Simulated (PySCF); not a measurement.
PySCF input for Si(H)4 cation (H₄Si), SMILES [SiH4] (connectivity only; charge and spin as stated), charge +1, multiplicity 2, B3LYP/def2-TZVPD. Geometry: ωB97X-D3(BJ)/def2-TZVPD. A frequency run showed that this geometry is not a minimum. The multiplicity is an assumed one; other spin states were not compared. The isomer is the one that the SMILES or the coordinates give; other isomers of the formula were not compared.

```python
import numpy as np
from pyscf import gto, scf, dft, lo
from pyscf.data import radii
from pyscf.prop.polarizability import uks as pol

mol = gto.M(
    atom='''
    Si    0.00000000    0.00000000    0.00000000
    H    -1.53151358    0.00000000    0.00000000
    H     0.00000000   -1.53151358    0.00000000
    H     0.00000000    1.53151358    0.00000000
    H     1.53151358    0.00000000    0.00000000
    ''',
    basis='def2-TZVPD',
    charge=1,
    spin=1,
    max_memory=1600,
    verbose=4,
)
mf = dft.UKS(mol, xc='b3lyp').density_fit(auxbasis='def2-universal-jkfit')
mf.grids.level = 3
mf.conv_tol = 1e-10
mf.max_cycle = 100
mf.kernel()
fine, coarse = mf.grids, dft.Grids(mol).set(level=1).build(with_non0tab=True)
for _ in range(3):  # follow internal instabilities
    mf.grids = coarse
    mo, _, stable, _ = mf.stability(return_status=True, nroots=4)
    mf.grids = fine
    if stable:
        break
    mf.kernel(mf.make_rdm1(mo, mf.mo_occ))
mf.analyze()

# [left out here: the lines that compute and print the populations, bond orders and multipoles]
```

Log of the run:

```
[...]
MO #23  energy= 0.0243524319034556 | 0.0237318736363612 occ= 0 | 0
MO #24  energy= 0.0363959242857099 | 0.0444297470253494 occ= 0 | 0
MO #25  energy= 0.0512125201835116 | 0.052446313007794  occ= 0 | 0
MO #26  energy= 0.0512125201835154 | 0.0524463130078043 occ= 0 | 0
MO #27  energy= 0.063923621579978  | 0.0671703146800114 occ= 0 | 0
MO #28  energy= 0.066787998321882  | 0.0700604829283168 occ= 0 | 0
MO #29  energy= 0.0667879983219872 | 0.0700604829284104 occ= 0 | 0
MO #30  energy= 0.0726817852203276 | 0.0751865515237247 occ= 0 | 0
MO #31  energy= 0.156079750612103  | 0.162256690073181  occ= 0 | 0
MO #32  energy= 0.164606875119735  | 0.171095883860804  occ= 0 | 0
MO #33  energy= 0.174009721997114  | 0.180484890467544  occ= 0 | 0
MO #34  energy= 0.17400972199713   | 0.180484890467567  occ= 0 | 0
MO #35  energy= 0.190090960105087  | 0.190834569587153  occ= 0 | 0
MO #36  energy= 0.222654854146864  | 0.224793778464709  occ= 0 | 0
MO #37  energy= 0.222654854146888  | 0.224793778464714  occ= 0 | 0
MO #38  energy= 0.26825417593071   | 0.266900333138645  occ= 0 | 0
MO #39  energy= 0.27231001692016   | 0.282895309794068  occ= 0 | 0
MO #40  energy= 0.314370796247663  | 0.333149550288793  occ= 0 | 0
MO #41  energy= 0.314370796247699  | 0.333149550288863  occ= 0 | 0
MO #42  energy= 0.34695359501057   | 0.360938650855601  occ= 0 | 0
MO #43  energy= 0.433209801706981  | 0.44417754037668   occ= 0 | 0
MO #44  energy= 0.586975816461694  | 0.611277227048539  occ= 0 | 0
MO #45  energy= 0.700540307851101  | 0.713345725542229  occ= 0 | 0
MO #46  energy= 0.720218500784569  | 0.719639336324     occ= 0 | 0
MO #47  energy= 0.750473269027413  | 0.758980679813797  occ= 0 | 0
MO #48  energy= 0.757016265023167  | 0.762383679858119  occ= 0 | 0
MO #49  energy= 0.757016265023187  | 0.762383679858135  occ= 0 | 0
MO #50  energy= 0.809518230420558  | 0.807417354607763  occ= 0 | 0
MO #51  energy= 0.809518230420568  | 0.807417354607764  occ= 0 | 0
MO #52  energy= 0.913561782291989  | 0.909688493090707  occ= 0 | 0
MO #53  energy= 0.933226615504823  | 0.930804250572281  occ= 0 | 0
MO #54  energy= 0.949364276977789  | 0.949943114681178  occ= 0 | 0
MO #55  energy= 0.96604344858209   | 0.975838247396036  occ= 0 | 0
MO #56  energy= 1.02059580289443   | 1.02870031710574   occ= 0 | 0
MO #57  energy= 1.02059580289448   | 1.0287003171058    occ= 0 | 0
MO #58  energy= 1.21899706112332   | 1.23340545861198   occ= 0 | 0
MO #59  energy= 1.21899706112338   | 1.233405458612     occ= 0 | 0
MO #60  energy= 1.26024071662229   | 1.30273637047113   occ= 0 | 0
MO #61  energy= 1.4380174427101    | 1.48018168766928   occ= 0 | 0
MO #62  energy= 1.43801744271011   | 1.48018168766929   occ= 0 | 0
MO #63  energy= 1.74811443813681   | 1.78272808009424   occ= 0 | 0
MO #64  energy= 1.75949601719666   | 1.79740328792293   occ= 0 | 0
MO #65  energy= 1.76445183688197   | 1.79832336851728   occ= 0 | 0
MO #66  energy= 1.764451836882     | 1.79832336851733   occ= 0 | 0
MO #67  energy= 1.83748704635238   | 1.87251146162327   occ= 0 | 0
MO #68  energy= 1.84215361208192   | 1.88647329067921   occ= 0 | 0
MO #69  energy= 2.00890752110543   | 2.0504867844485    occ= 0 | 0
MO #70  energy= 2.48977570076894   | 2.54338297873244   occ= 0 | 0
MO #71  energy= 2.489775700769     | 2.54338297873252   occ= 0 | 0
MO #72  energy= 2.57560288641759   | 2.62472119411798   occ= 0 | 0
MO #73  energy= 2.58053997923849   | 2.63138044387009   occ= 0 | 0
MO #74  energy= 2.85794600061686   | 2.88993581409162   occ= 0 | 0
MO #75  energy= 2.85794600061703   | 2.88993581409185   occ= 0 | 0
MO #76  energy= 5.66296290523072   | 5.66105284359154   occ= 0 | 0
MO #77  energy= 5.97731398543694   | 5.97795615476655   occ= 0 | 0
MO #78  energy= 5.97731398543713   | 5.97795615476674   occ= 0 | 0
MO #79  energy= 9.84421876678132   | 9.84365381813199   occ= 0 | 0

To work with the spin densities directly, `use mulliken_meta_spin()` only printing them here.

 ** Mulliken spin pop alpha/beta on meta-lowdin orthogonal AOs **
 ** Mulliken Spin Density (per AO)  **
spin_pop of  0 Si 1s        0.00000
spin_pop of  0 Si 2s        0.00000
spin_pop of  0 Si 3s       -0.05476
spin_pop of  0 Si 4s        0.00115
spin_pop of  0 Si 5s        0.00000
spin_pop of  0 Si 6s        0.00001
spin_pop of  0 Si 2px      -0.00000
spin_pop of  0 Si 2py      -0.00000
spin_pop of  0 Si 2pz       0.00000
spin_pop of  0 Si 3px      -0.05998
spin_pop of  0 Si 3py      -0.05998
spin_pop of  0 Si 3pz      -0.00000
spin_pop of  0 Si 4px       0.00108
spin_pop of  0 Si 4py       0.00108
spin_pop of  0 Si 4pz      -0.00000
spin_pop of  0 Si 5px      -0.00001
spin_pop of  0 Si 5py      -0.00001
spin_pop of  0 Si 5pz      -0.00000
spin_pop of  0 Si 6px      -0.00000
spin_pop of  0 Si 6py      -0.00000
spin_pop of  0 Si 6pz      -0.00000
spin_pop of  0 Si 3dxy      0.00000
spin_pop of  0 Si 3dyz      0.00000
spin_pop of  0 Si 3dz^2     0.00018
spin_pop of  0 Si 3dxz     -0.00000
spin_pop of  0 Si 3dx2-y2    0.01429
spin_pop of  0 Si 4dxy      0.00000
spin_pop of  0 Si 4dyz      0.00000
spin_pop of  0 Si 4dz^2     0.00012
spin_pop of  0 Si 4dxz     -0.00000
spin_pop of  0 Si 4dx2-y2    0.00851
spin_pop of  0 Si 5dxy     -0.00000
spin_pop of  0 Si 5dyz      0.00000
spin_pop of  0 Si 5dz^2    -0.00000
spin_pop of  0 Si 5dxz      0.00000
spin_pop of  0 Si 5dx2-y2    0.00192
spin_pop of  0 Si 4f-3      0.00038
spin_pop of  0 Si 4f-2      0.00000
spin_pop of  0 Si 4f-1      0.00006
spin_pop of  0 Si 4f+0     -0.00000
spin_pop of  0 Si 4f+1      0.00006
spin_pop of  0 Si 4f+2     -0.00000
spin_pop of  0 Si 4f+3      0.00038
spin_pop of  1 H 1s        0.28240
spin_pop of  1 H 2s        0.00100
spin_pop of  1 H 3s        0.00090
spin_pop of  1 H 2px       0.00154
spin_pop of  1 H 2py       0.00006
spin_pop of  1 H 2pz      -0.00000
spin_pop of  1 H 3px       0.00036
spin_pop of  1 H 3py       0.00012
spin_pop of  1 H 3pz      -0.00000
spin_pop of  2 H 1s        0.28240
spin_pop of  2 H 2s        0.00100
spin_pop of  2 H 3s        0.00090
spin_pop of  2 H 2px       0.00006
spin_pop of  2 H 2py       0.00154
spin_pop of  2 H 2pz      -0.00000
spin_pop of  2 H 3px       0.00012
spin_pop of  2 H 3py       0.00036
spin_pop of  2 H 3pz      -0.00000
spin_pop of  3 H 1s        0.28240
spin_pop of  3 H 2s        0.00100
spin_pop of  3 H 3s        0.00090
spin_pop of  3 H 2px       0.00006
spin_pop of  3 H 2py       0.00154
spin_pop of  3 H 2pz      -0.00000
spin_pop of  3 H 3px       0.00012
spin_pop of  3 H 3py       0.00036
spin_pop of  3 H 3pz      -0.00000
spin_pop of  4 H 1s        0.28240
spin_pop of  4 H 2s        0.00100
spin_pop of  4 H 3s        0.00090
spin_pop of  4 H 2px       0.00154
spin_pop of  4 H 2py       0.00006
spin_pop of  4 H 2pz      -0.00000
spin_pop of  4 H 3px       0.00036
spin_pop of  4 H 3py       0.00012
spin_pop of  4 H 3pz      -0.00000
 ** Mulliken Spin Density (per atom)  **
spin density of  0 Si =     -0.14553
spin density of  1 H =      0.28638
spin density of  2 H =      0.28638
spin density of  3 H =      0.28638
spin density of  4 H =      0.28638
 ** Mulliken pop alpha/beta on meta-lowdin orthogonal AOs **
 ** Mulliken pop       alpha | beta **
pop of  0 Si 1s        0.99999 | 0.99999
pop of  0 Si 2s        0.99983 | 0.99982
pop of  0 Si 3s        0.54854 | 0.60330
pop of  0 Si 4s        0.00599 | 0.00484
pop of  0 Si 5s        0.00006 | 0.00006
pop of  0 Si 6s        0.00004 | 0.00003
pop of  0 Si 2px       0.99994 | 0.99994
pop of  0 Si 2py       0.99994 | 0.99994
pop of  0 Si 2pz       0.99990 | 0.99989
pop of  0 Si 3px       0.47705 | 0.53703
pop of  0 Si 3py       0.47705 | 0.53703
pop of  0 Si 3pz       0.00004 | 0.00005
pop of  0 Si 4px       0.00975 | 0.00867
pop of  0 Si 4py       0.00975 | 0.00867
pop of  0 Si 4pz       0.00002 | 0.00003
pop of  0 Si 5px       0.00005 | 0.00007
pop of  0 Si 5py       0.00005 | 0.00007
pop of  0 Si 5pz       0.00003 | 0.00003
pop of  0 Si 6px       0.00001 | 0.00001
pop of  0 Si 6py       0.00001 | 0.00001
pop of  0 Si 6pz       0.00000 | 0.00000
pop of  0 Si 3dxy     -0.00000 | -0.00000
pop of  0 Si 3dyz      0.00000 | -0.00000
pop of  0 Si 3dz^2     0.00242 | 0.00224
pop of  0 Si 3dxz     -0.00000 | 0.00000
pop of  0 Si 3dx2-y2    0.01429 | 0.00000
pop of  0 Si 4dxy     -0.00000 | -0.00000
pop of  0 Si 4dyz     -0.00000 | -0.00000
pop of  0 Si 4dz^2     0.00024 | 0.00013
pop of  0 Si 4dxz      0.00000 | 0.00000
pop of  0 Si 4dx2-y2    0.00851 | 0.00000
pop of  0 Si 5dxy     -0.00000 | 0.00000
pop of  0 Si 5dyz      0.00000 | -0.00000
pop of  0 Si 5dz^2     0.00001 | 0.00001
pop of  0 Si 5dxz     -0.00000 | -0.00000
pop of  0 Si 5dx2-y2    0.00192 | 0.00000
pop of  0 Si 4f-3      0.00083 | 0.00045
pop of  0 Si 4f-2      0.00000 | 0.00000
pop of  0 Si 4f-1      0.00067 | 0.00061
pop of  0 Si 4f+0      0.00000 | 0.00000
pop of  0 Si 4f+1      0.00067 | 0.00061
pop of  0 Si 4f+2     -0.00000 | 0.00000
pop of  0 Si 4f+3      0.00083 | 0.00045
pop of  1 H 1s        0.60018 | 0.31778
pop of  1 H 2s        0.00466 | 0.00366
pop of  1 H 3s        0.00132 | 0.00042
pop of  1 H 2px       0.00289 | 0.00135
pop of  1 H 2py       0.00014 | 0.00009
pop of  1 H 2pz       0.00000 | 0.00000
pop of  1 H 3px       0.00046 | 0.00009
pop of  1 H 3py       0.00074 | 0.00062
pop of  1 H 3pz       0.00000 | 0.00000
pop of  2 H 1s        0.60018 | 0.31778
pop of  2 H 2s        0.00466 | 0.00366
pop of  2 H 3s        0.00132 | 0.00042
pop of  2 H 2px       0.00014 | 0.00009
pop of  2 H 2py       0.00289 | 0.00135
pop of  2 H 2pz       0.00000 | 0.00000
pop of  2 H 3px       0.00074 | 0.00062
pop of  2 H 3py       0.00046 | 0.00009
pop of  2 H 3pz       0.00000 | 0.00000
pop of  3 H 1s        0.60018 | 0.31778
pop of  3 H 2s        0.00466 | 0.00366
pop of  3 H 3s        0.00132 | 0.00042
pop of  3 H 2px       0.00014 | 0.00009
pop of  3 H 2py       0.00289 | 0.00135
pop of  3 H 2pz       0.00000 | 0.00000
pop of  3 H 3px       0.00074 | 0.00062
pop of  3 H 3py       0.00046 | 0.00009
pop of  3 H 3pz       0.00000 | 0.00000
pop of  4 H 1s        0.60018 | 0.31778
pop of  4 H 2s        0.00466 | 0.00366
pop of  4 H 3s        0.00132 | 0.00042
pop of  4 H 2px       0.00289 | 0.00135
pop of  4 H 2py       0.00014 | 0.00009
pop of  4 H 2pz       0.00000 | 0.00000
pop of  4 H 3px       0.00046 | 0.00009
pop of  4 H 3py       0.00074 | 0.00062
pop of  4 H 3pz       0.00000 | 0.00000
In total             9.00000 | 8.00000
 [note: PySCF takes these on meta-Lowdin orbitals]
 ** Mulliken atomic charges   ( Nelec_alpha | Nelec_beta ) **
charge of  0Si =      0.73760  (     6.55844      6.70396 )
charge of  1H =      0.06560  (     0.61039      0.32401 )
charge of  2H =      0.06560  (     0.61039      0.32401 )
charge of  3H =      0.06560  (     0.61039      0.32401 )
charge of  4H =      0.06560  (     0.61039      0.32401 )

WARN: System has nonzero charge 1; the dipole moment is origin-dependent.
Location of origin: [0. 0. 0.]

Dipole moment(X, Y, Z, Debye):  0.00000,  0.00000, -0.00000
Mulliken charges [0.6247 0.0938 0.0938 0.0938 0.0938] spin [0.0052 0.2487 0.2487 0.2487 0.2487]
lowdin charges [9.985e-01 4.000e-04 4.000e-04 4.000e-04 4.000e-04] spin [0.3297 0.1676 0.1676 0.1676 0.1676]
meta_lowdin charges [0.7376 0.0656 0.0656 0.0656 0.0656] spin [-0.1455  0.2864  0.2864  0.2864  0.2864]
bond order Si1-H2: Mayer 0.807, Wiberg (Lowdin) 0.870
bond order Si1-H3: Mayer 0.807, Wiberg (Lowdin) 0.870
bond order H2-H3: Mayer 0.026, Wiberg (Lowdin) 0.159
bond order Si1-H4: Mayer 0.807, Wiberg (Lowdin) 0.870
bond order H2-H4: Mayer 0.026, Wiberg (Lowdin) 0.159
bond order Si1-H5: Mayer 0.807, Wiberg (Lowdin) 0.870
bond order H3-H5: Mayer 0.026, Wiberg (Lowdin) 0.159
bond order H4-H5: Mayer 0.026, Wiberg (Lowdin) 0.159
dipole / D [ 0.  0. -0.] traceless quadrupole (Buckingham) / D A [[-0.4979 -0.     -0.    ]
 [-0.     -0.4979  0.    ]
 [-0.      0.      0.9959]]
ESP charges [0.9854 0.0037 0.0037 0.0037 0.0037]
Isotropic polarizability 29.517990704
Polarizability anisotropy 17.4438178208
```

The run converged.
